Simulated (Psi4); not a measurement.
# CH5BS (BH2(SMe)): PBE/aug-cc-pVDZ, part 2 of 2

Psi4 1.11. Earlier steps stand in the parts before.

## 3. The distorted shape

File job.py:

```python
import psi4

psi4.set_memory('1600 MB')
psi4.set_num_threads(1)
psi4.core.set_output_file('ch5bs.out', False)

mol = psi4.geometry("""
0 1
B      0.387162     1.326990    -1.514410
H      1.275192     1.372140    -0.756590
H      0.343532     1.986500    -2.475570
S     -0.941398     0.229480    -1.255850
C     -0.431520    -0.855950     0.800170
H      0.641880    -0.891960     0.946010
H     -0.840650    -1.858890     0.749880
H     -0.904820    -0.306430     1.608590
symmetry c1
""")

psi4.set_options({
    'basis': 'aug-cc-pVDZ',
    'puream': True,
    'e_convergence': 1e-09,
    'd_convergence': 1e-08,
    'scf_type': 'pk',
    'dft_radial_points': 99,
    'dft_spherical_points': 590,
})

result, w = psi4.gradient('pbe', molecule=mol, return_wfn=True)
print('gradient / Eh bohr^-1')
print(result.np.round(6))
print(f'energy = {w.energy():.10f} Eh')
```

The run is started by

```bash
$ python job.py
```

ch5bs.out:

```text
gradient() will perform analytic gradient computation.

   => Loading Basis Set <=

    Name: AUG-CC-PVDZ
    Role: ORBITAL
    Keyword: BASIS

         ---------------------------------------------------------
                                   SCF
                              RKS Reference
                        1 Threads,   1525 MiB Core
         ---------------------------------------------------------

  ==> Geometry <==

    Molecular point group: c1
    Full point group: C1

    Geometry (in Angstrom), charge = 0, multiplicity = 1:

       Center              X                  Y                   Z               Mass
    ------------   -----------------  -----------------  -----------------  -----------------
         B            0.895240629402     1.127416407209    -0.728848392277    11.009305360000
         H            1.783270629402     1.172566407209     0.028971607723     1.007825032230
         H            0.851610629402     1.786926407209    -1.690008392277     1.007825032230
         S           -0.433319370598     0.029906407209    -0.470288392277    31.972071174400
         C            0.076558629402    -1.055523592791     1.585731607723    12.000000000000
         H            1.149958629402    -1.091533592791     1.731571607723     1.007825032230
         H           -0.332571370598    -2.058463592791     1.535441607723     1.007825032230
         H           -0.396741370598    -0.506003592791     2.394151607723     1.007825032230

  Running in c1 symmetry.

  Rotational constants: A =      0.62892  B =      0.18710  C =      0.14824 [cm^-1]
  Rotational constants: A =  18854.63823  B =   5609.24617  C =   4444.22458 [MHz]
  Nuclear repulsion =   85.011921043243191

  Charge       = 0
  Multiplicity = 1
  Electrons    = 32
  Nalpha       = 16
  Nbeta        = 16

  ==> Algorithm <==

  SCF Algorithm Type is PK.
  DIIS enabled.
  MOM disabled.
  Fractional occupation disabled.
  Guess Type is SAD.
  Energy threshold   = 1.00e-09
  Density threshold  = 1.00e-08
  Integral threshold = 1.00e-12

  ==> Primary Basis <==

  Basis Set: AUG-CC-PVDZ
    Blend: AUG-CC-PVDZ
    Number of shells: 54
    Number of basis functions: 118
    Number of Cartesian functions: 124
    Spherical Harmonics?: true
    Max angular momentum: 2

  ==> DFT Potential <==

   => LibXC <=

    Version 7.1.2

   => Composite Functional: PBE <=

    PBE GGA Exchange-Correlation Functional

    Deriv               =              1
    GGA                 =           TRUE
    Meta                =          FALSE

    Exchange Hybrid     =          FALSE
    MP2 Hybrid          =          FALSE

   => Exchange Functionals <=

    1.0000     XC_GGA_X_PBE

   => Correlation Functionals <=

    1.0000     XC_GGA_C_PBE

   => LibXC Density Thresholds  <==

    XC_GGA_C_PBE:  1.00E-12
    XC_GGA_X_PBE:  1.00E-15

   => Molecular Quadrature <=

    Radial Scheme          =       TREUTLER
    Pruning Scheme         =           NONE
    Nuclear Scheme         =       TREUTLER

    Blocking Scheme        =         OCTREE
    BS radius alpha        =              1
    Pruning alpha          =              1
    Radial Points          =             99
    Spherical Points       =            590
    Total Points           =         449613
    Total Blocks           =           3226
    Max Points             =            256
    Max Functions          =            118
    Weights Tolerance      =       1.00E-15

  ==> Integral Setup <==

  Using in-core PK algorithm.
   Calculation information:
      Number of atoms:                   8
      Number of AO shells:              54
      Number of primitives:            138
      Number of atomic orbitals:       124
      Number of basis functions:       118

      Integral cutoff                 1.00e-12
      Number of threads:                 1

  Performing in-core PK
  Using 49301462 doubles for integral storage.
  We computed 1095365 shell quartets total.
  Whereas there are 1103355 unique shell quartets.

  ==> DiskJK: Disk-Based J/K Matrices <==

    J tasked:                  Yes
    K tasked:                   No
    wK tasked:                  No
    Memory [MiB]:             1029
    Schwarz Cutoff:          1E-12

  Cached 7.7% of DFT collocation blocks in 0.112 [GiB].

  Minimum eigenvalue in the overlap matrix is 1.2085731552E-04.
  Reciprocal condition number of the overlap matrix is 1.2390456763E-05.
    Using symmetric orthogonalization.

  ==> Pre-Iterations <==

  SCF Guess: Superposition of Atomic Densities via on-the-fly atomic UHF (no occupation information).

   -------------------------
    Irrep   Nso     Nmo
   -------------------------
     A        118     118
   -------------------------
    Total     118     118
   -------------------------

  ==> Iterations <==

                        Total Energy        Delta E     RMS |[F,P]|

   @RKS iter SAD:  -463.03421770041626   -4.63034e+02   0.00000e+00
   @RKS iter   1:  -463.28613114440208   -2.51913e-01   8.07650e-03 DIIS/ADIIS
   @RKS iter   2:  -462.36888635813841    9.17245e-01   1.14296e-02 DIIS/ADIIS
   @RKS iter   3:  -463.78710762976255   -1.41822e+00   2.30246e-03 DIIS/ADIIS
   @RKS iter   4:  -463.79297967318496   -5.87204e-03   2.08781e-03 DIIS/ADIIS
   @RKS iter   5:  -463.84051633234151   -4.75367e-02   6.61006e-04 DIIS/ADIIS
   @RKS iter   6:  -463.84452834316949   -4.01201e-03   1.94875e-04 DIIS/ADIIS
   @RKS iter   7:  -463.84491099300567   -3.82650e-04   4.29735e-05 DIIS
   @RKS iter   8:  -463.84492904467942   -1.80517e-05   7.82224e-06 DIIS
   @RKS iter   9:  -463.84492964355877   -5.98879e-07   1.26132e-06 DIIS
   @RKS iter  10:  -463.84492965938222   -1.58234e-08   3.97178e-07 DIIS
   @RKS iter  11:  -463.84492966094592   -1.56371e-09   1.14721e-07 DIIS
   @RKS iter  12:  -463.84492966108246   -1.36538e-10   6.54534e-09 DIIS
  Energy and wave function converged.

  ==> Post-Iterations <==

   Electrons on quadrature grid:
      Ntotal   =   32.0000014004 ; deviation = 1.400e-06

    Orbital Energies [Eh]
    ---------------------

    Doubly Occupied:

       1A    -88.091197     2A     -9.949090     3A     -7.698028
       4A     -6.517650     5A     -5.721652     6A     -5.714785
       7A     -5.714051     8A     -0.669091     9A     -0.627925
      10A     -0.433385    11A     -0.382710    12A     -0.381399
      13A     -0.342595    14A     -0.305662    15A     -0.260302
      16A     -0.255067

    Virtual:

      17A     -0.116371    18A     -0.072255    19A     -0.016181
      20A      0.011442    21A      0.014719    22A      0.019282
      23A      0.033207    24A      0.040811    25A      0.044667
      26A      0.059425    27A      0.064190    28A      0.078555
      29A      0.083738    30A      0.096316    31A      0.097984
      32A      0.104851    33A      0.110631    34A      0.124508
      35A      0.127182    36A      0.131622    37A      0.137619
      38A      0.154053    39A      0.166590    40A      0.175074
      41A      0.182076    42A      0.218280    43A      0.234445
      44A      0.241722    45A      0.255586    46A      0.271501
      47A      0.296535    48A      0.307895    49A      0.312789
      50A      0.331583    51A      0.337929    52A      0.347013
      53A      0.352715    54A      0.362764    55A      0.381153
      56A      0.388019    57A      0.388776    58A      0.390848
      59A      0.408799    60A      0.415617    61A      0.440473
      62A      0.449715    63A      0.454511    64A      0.465432
      65A      0.473401    66A      0.495237    67A      0.511101
      68A      0.543360    69A      0.551380    70A      0.575900
      71A      0.588526    72A      0.617734    73A      0.652259
      74A      0.677829    75A      0.731658    76A      0.762420
      77A      0.769876    78A      0.783506    79A      0.807866
      80A      0.850533    81A      0.867628    82A      0.876316
      83A      0.889395    84A      0.899292    85A      0.978547
      86A      0.986732    87A      1.008594    88A      1.041567
      89A      1.072402    90A      1.090074    91A      1.108783
      92A      1.115100    93A      1.160705    94A      1.181480
      95A      1.368731    96A      1.386388    97A      1.423128
      98A      1.454933    99A      1.516257   100A      1.557266
     101A      1.608694   102A      1.694381   103A      1.717983
     104A      1.746998   105A      1.767809   106A      1.850305
     107A      1.860284   108A      1.862725   109A      1.878354
     110A      2.007664   111A      2.097424   112A      2.145645
     113A      2.168889   114A      2.349820   115A      2.356267
     116A      2.433764   117A      2.511783   118A      2.530934

    Final Occupation by Irrep:
              A
    DOCC [    16 ]
    NA   [    16 ]
    NB   [    16 ]

  @RKS Final Energy:  -463.84492966108246

   => Energetics <=

    Nuclear Repulsion Energy =             85.0119210432431913
    One-Electron Energy =                -805.5691970973616662
    Two-Electron Energy =                 293.3406628083041596
    DFT Exchange-Correlation Energy =     -36.6283164152681522
    Empirical Dispersion Energy =           0.0000000000000000
    VV10 Nonlocal Energy =                  0.0000000000000000
    Total Energy =                       -463.8449296610824604

Computation Completed

Properties will be evaluated at   0.000000,   0.000000,   0.000000 [a0]

Properties computed using the SCF density matrix

 Multipole Moments:

 ------------------------------------------------------------------------------------
     Multipole            Electronic (a.u.)      Nuclear  (a.u.)        Total (a.u.)
 ------------------------------------------------------------------------------------

 L = 1.  Multiply by 2.5417464519 to convert [e a0] to [Debye]
 Dipole X            :         -1.9095537            1.9992776            0.0897239
 Dipole Y            :          1.3518590           -1.7273325           -0.3754735
 Dipole Z            :         -3.7985286            4.4326577            0.6341291
 Magnitude           :                                                    0.7423950

 ------------------------------------------------------------------------------------

	total time  =         23 seconds =       0.38 minutes

         ------------------------------------------------------------
                                   SCF GRAD
         ------------------------------------------------------------

  ==> Geometry <==

    Molecular point group: c1
    Full point group: C1

    Geometry (in Angstrom), charge = 0, multiplicity = 1:

       Center              X                  Y                   Z               Mass
    ------------   -----------------  -----------------  -----------------  -----------------
         B            0.895240629402     1.127416407209    -0.728848392277    11.009305360000
         H            1.783270629402     1.172566407209     0.028971607723     1.007825032230
         H            0.851610629402     1.786926407209    -1.690008392277     1.007825032230
         S           -0.433319370598     0.029906407209    -0.470288392277    31.972071174400
         C            0.076558629402    -1.055523592791     1.585731607723    12.000000000000
         H            1.149958629402    -1.091533592791     1.731571607723     1.007825032230
         H           -0.332571370598    -2.058463592791     1.535441607723     1.007825032230
         H           -0.396741370598    -0.506003592791     2.394151607723     1.007825032230

  Nuclear repulsion =   85.011921043243191

  ==> Basis Set <==

  Basis Set: AUG-CC-PVDZ
    Blend: AUG-CC-PVDZ
    Number of shells: 54
    Number of basis functions: 118
    Number of Cartesian functions: 124
    Spherical Harmonics?: true
    Max angular momentum: 2

  ==> DirectJKGrad: Integral-Direct SCF Gradients <==

    Gradient:                    1
    J tasked:                  Yes
    K tasked:                   No
    wK tasked:                  No
    Integrals threads:           1
    Schwarz Cutoff:          1E-12

  ==> DFT Potential <==

   => LibXC <=

    Version 7.1.2

   => Composite Functional: PBE <=

    PBE GGA Exchange-Correlation Functional

    Deriv               =              1
    GGA                 =           TRUE
    Meta                =          FALSE

    Exchange Hybrid     =          FALSE
    MP2 Hybrid          =          FALSE

   => Exchange Functionals <=

    1.0000     XC_GGA_X_PBE

   => Correlation Functionals <=

    1.0000     XC_GGA_C_PBE

   => LibXC Density Thresholds  <==

    XC_GGA_C_PBE:  1.00E-12
    XC_GGA_X_PBE:  1.00E-15

   => Molecular Quadrature <=

    Radial Scheme          =       TREUTLER
    Pruning Scheme         =           NONE
    Nuclear Scheme         =       TREUTLER

    Blocking Scheme        =         OCTREE
    BS radius alpha        =              1
    Pruning alpha          =              1
    Radial Points          =             99
    Spherical Points       =            590
    Total Points           =         449613
    Total Blocks           =           3226
    Max Points             =            256
    Max Functions          =            118
    Weights Tolerance      =       1.00E-15

  -Total Gradient:
     Atom            X                  Y                   Z
    ------   -----------------  -----------------  -----------------
       1        0.003275071504     0.009572672656    -0.009090896896
       2       -0.015618869394    -0.002759506129    -0.011560277636
       3        0.002349671388    -0.011568828313     0.018237753229
       4       -0.001552921826     0.031483340520    -0.047428313779
       5        0.009002460115    -0.016961127240     0.030034719257
       6       -0.013352308400    -0.005526816238     0.009165387167
       7        0.007602025297     0.008833462127     0.010800210516
       8        0.008305574181    -0.013066940180    -0.000155212255

	total time  =         10 seconds =       0.17 minutes
```

On the terminal:

```text
Memory set to   1.490 GiB by Python driver.
  Threads set to 1 by Python driver.
gradient / Eh bohr^-1
[[ 0.003275  0.009573 -0.009091]
 [-0.015619 -0.00276  -0.01156 ]
 [ 0.00235  -0.011569  0.018238]
 [-0.001553  0.031483 -0.047428]
 [ 0.009002 -0.016961  0.030035]
 [-0.013352 -0.005527  0.009165]
 [ 0.007602  0.008833  0.0108  ]
 [ 0.008306 -0.013067 -0.000155]]
energy = -463.8449296611 Eh
```

Wall time 34 s (1 thread of Intel Xeon 6975P-C (Granite Rapids), shared host); peak memory 0.8 GiB.

## 4. What came out

The summary covers parts 1 to 2.

At PBE/aug-cc-pVDZ:

| quantity | value |
| --- | --- |
| first shape: total energy | -463.88904 Eh |
| first shape: dipole moment | 1.76 D |
| first shape: HOMO energy | -6.77 eV |
| first shape: LUMO energy | -2.02 eV |
| first shape: HOMO–LUMO gap | 4.75 eV |
| first shape: largest force on an atom | 1.037 eV/Å |
| distorted shape: total energy | -463.84493 Eh |
| distorted shape: dipole moment | 1.89 D |
| distorted shape: HOMO energy | -6.94 eV |
| distorted shape: LUMO energy | -3.17 eV |
| distorted shape: HOMO–LUMO gap | 3.77 eV |
| distorted shape: largest force on an atom | 2.928 eV/Å |
| energy change with the S4–C5 bond stretched from 1.831 to 2.380 Å | 1.200 eV |

In words: With the S4–C5 bond stretched from 1.831 to 2.380 Å the energy rises by 1.20 eV (28 kcal/mol). The first shape isn't relaxed at this level, so the change isn't measured from a minimum. The largest force (first shape) is 1.04 eV/Å: the shape isn't a stationary point for this species at this level.
